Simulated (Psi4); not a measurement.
**C2H2F2 (SMILES F/C=C\F): wB97X-D/pcseg-2 (sweep point 3)**

Aim: the vertical ionisation energy of C2H2F2 at wB97X-D/pcseg-2 (sweep point 3), from 2 runs. 

Program for the calculation: Psi4 1.11.

**1. The system as given**

C2H2F2 has 6 atoms, charge 0, and is taken as a singlet. SMILES: `F/C=C\F`. The coordinates come from a GFN2-xTB relaxation.

Bond lengths: F1–C2 1.335 Å, C2–C3 1.321 Å, C3–F4 1.335 Å, C2–H5 1.079 Å, C3–H6 1.078 Å. Angles: F1–C2–C3 123.7°, C2–C3–F4 123.7°, F1–C2–H5 113.2°, C3–C2–H5 123.0°, C2–C3–H6 123.2°, F4–C3–H6 113.1°.

**2. A single-point energy at wB97X-D/pcseg-2 (sweep point 3)**

The input, input.inp:

```
memory 1.6 GB

molecule system {
  F      0.192360    -0.836360    -1.520840
  C      0.405210     0.027280    -0.525710
  C     -0.327390     0.076410     0.572410
  F     -1.362570    -0.733090     0.808990
  H      1.239650     0.687180    -0.705780
  H     -0.147270     0.778580     1.370930
  symmetry c1
}

set {
  puream               true
  scf_type             pk
  dft_radial_points    99
  dft_spherical_points 590
}

E, wfn = energy('wb97x-d/pcseg-2', return_wfn=True)
```

Command:

```bash
$ psi4 -i input.inp -o input.out -n 1
```

input.out:

```text
[...]
  Running in c1 symmetry.
[...]
  Nuclear repulsion =  113.607617687594839
[...]
  Multiplicity = 1
[...]
  Nalpha       = 16
  Nbeta        = 16
[...]
    Number of basis functions: 148
[...]
   @RKS iter   1:  -277.01402423460007   -5.20469e-01   2.84324e-03 ADIIS/DIIS
[...]
   @RKS iter   7:  -277.08723503603784   -8.05934e-08   3.28526e-07 DIIS
[...]
    Orbital Energies [Eh]
    ---------------------
    Doubly Occupied:
       1A    -24.828268     2A    -24.828025     3A    -10.379358
       4A    -10.378331     5A     -1.349864     6A     -1.337788
       7A     -0.888191     8A     -0.726594     9A     -0.655937
      10A     -0.643874    11A     -0.583553    12A     -0.582762
      13A     -0.552413    14A     -0.503052    15A     -0.471687
      16A     -0.351475
[...]
  @RKS Final Energy:  -277.08723503603784
   => Energetics <=
    Nuclear Repulsion Energy =            113.6076176875948391
    One-Electron Energy =                -607.7154699653377747
    Two-Electron Energy =                 239.8126572636610376
    DFT Exchange-Correlation Energy =     -22.7911441594265618
    Empirical Dispersion Energy =          -0.0008958625294023
    VV10 Nonlocal Energy =                  0.0000000000000000
    Total Energy =                       -277.0872350360378391
[...]
 Multipole Moments:
 ------------------------------------------------------------------------------------
     Multipole            Electronic (a.u.)      Nuclear  (a.u.)        Total (a.u.)
 ------------------------------------------------------------------------------------
 L = 1.  Multiply by 2.5417464519 to convert [e a0] to [Debye]
 Dipole X            :         -1.6008359            2.1242819            0.5234460
 Dipole Y            :         -2.1482214            2.8496707            0.7014493
 Dipole Z            :         -0.9754693            1.2928243            0.3173550
 Magnitude           :                                                    0.9309893
[...]
```

Wall time 48 s (1 thread of Intel Xeon Platinum 8259CL at 2.50GHz (Skylake/Cascade Lake), shared host); peak memory 1.2 GiB.

**3. The doublet cation, same level**

The input, c2h2f2.in:

```
memory 1600 mb

molecule {
  1 2
  F      0.192360    -0.836360    -1.520840
  C      0.405210     0.027280    -0.525710
  C     -0.327390     0.076410     0.572410
  F     -1.362570    -0.733090     0.808990
  H      1.239650     0.687180    -0.705780
  H     -0.147270     0.778580     1.370930
  symmetry c1
}

set {
  basis                pcseg-2
  reference            uks
  puream               true
  scf_type             pk
  dft_radial_points    99
  dft_spherical_points 590
  maxiter              150
}

energy_value = energy('wb97x-d')
```

Command:

```bash
$ psi4 -n 1 c2h2f2.in c2h2f2.out
```

c2h2f2.out:

```text
[...]
  Running in c1 symmetry.
[...]
  Nuclear repulsion =  113.607617687594839
[...]
  Multiplicity = 2
[...]
  Nalpha       = 16
  Nbeta        = 15
[...]
    Number of basis functions: 148
[...]
   @UKS iter   1:  -276.67682092249936   -1.83265e-01   1.68442e-03 DIIS/ADIIS
[...]
   @UKS iter   8:  -276.70716731135707   -8.28912e-07   7.87291e-07 DIIS
[...]
   @S^2 Observed:                7.523454532E-01
[...]
    Orbital Energies [Eh]
    ---------------------
    Alpha Occupied:
       1A    -25.136507     2A    -25.136227     3A    -10.725117
       4A    -10.724059     5A     -1.647917     6A     -1.634178
       7A     -1.229389     8A     -1.021004     9A     -0.954055
      10A     -0.944037    11A     -0.891481    12A     -0.871793
      13A     -0.850599    14A     -0.790284    15A     -0.765523
      16A     -0.685161
    Alpha Virtual:
      17A     -0.237023    18A     -0.159084    19A     -0.093605
      20A     -0.062204    21A     -0.006856    22A      0.004897
      23A      0.012989    24A      0.069341    25A      0.090766
[...]
  @UKS Final Energy:  -276.70716731135707
   => Energetics <=
    Nuclear Repulsion Energy =            113.6076176875948391
    One-Electron Energy =                -598.0647614721264063
    Two-Electron Energy =                 230.3271499432201210
    DFT Exchange-Correlation Energy =     -22.5762776075162179
    Empirical Dispersion Energy =          -0.0008958625294023
    VV10 Nonlocal Energy =                  0.0000000000000000
    Total Energy =                       -276.7071673113570682
[...]
 Multipole Moments:
 ------------------------------------------------------------------------------------
     Multipole            Electronic (a.u.)      Nuclear  (a.u.)        Total (a.u.)
 ------------------------------------------------------------------------------------
 L = 1.  Multiply by 2.5417464519 to convert [e a0] to [Debye]
 Dipole X            :         -1.1290308            2.1242819            0.9952512
 Dipole Y            :         -1.5154594            2.8496707            1.3342114
 Dipole Z            :         -0.6882486            1.2928243            0.6045757
 Magnitude           :                                                    1.7709197
[...]
```

Wall time 68 s (1 thread of Intel Xeon Platinum 8259CL at 2.50GHz (Skylake/Cascade Lake), shared host); peak memory 1.2 GiB.

**4. Summary of results**

Level: wB97X-D/pcseg-2 (sweep point 3).

| quantity | value |
| --- | --- |
| singlet C2H2F2: total energy | -277.08724 Eh |
| singlet C2H2F2: dipole moment | 2.37 D |
| singlet C2H2F2: HOMO energy | -9.56 eV |
| singlet C2H2F2: LUMO energy | 2.17 eV |
| singlet C2H2F2: HOMO–LUMO gap | 11.74 eV |
| singlet C2H2F2: dispersion energy | -2.35 kJ/mol |
| doublet cation: total energy | -276.70717 Eh |
| doublet cation: HOMO energy (highest over α and β) | -18.64 eV |
| doublet cation: LUMO energy (lowest over α and β) | -11.12 eV |
| doublet cation: dispersion energy | -2.35 kJ/mol |
| doublet cation: ⟨S²⟩ | 0.752 |
| vertical ionisation energy (to the doublet cation) | 10.342 eV |

Removing an electron at fixed nuclei costs 10.34 eV (998 kJ/mol). The negative HOMO energy of the first species, 9.56 eV, lies 0.78 eV below that difference.
